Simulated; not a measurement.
# Energy of Be (space group No. 191) less that of hcp Be, by level of theory

The No. 191 phase is a hypothetical omega-type structure (P6/mmm, three atoms per cell). No measured value is used here.

| level (code) | value (meV/atom) |
|---|---|
| PBE | 190 |
| PBEsol | 190 |
| PBE-D3(BJ) | (withheld) |

**Question.** What belongs in the gaps?

**Answer.** 
- PBE-D3(BJ), value (meV/atom): 198

Each level is taken at its own relaxed cell. The program's density-functional and Hartree–Fock values are scalar-relativistic unless marked +SOC, with PAW data made under PBE.
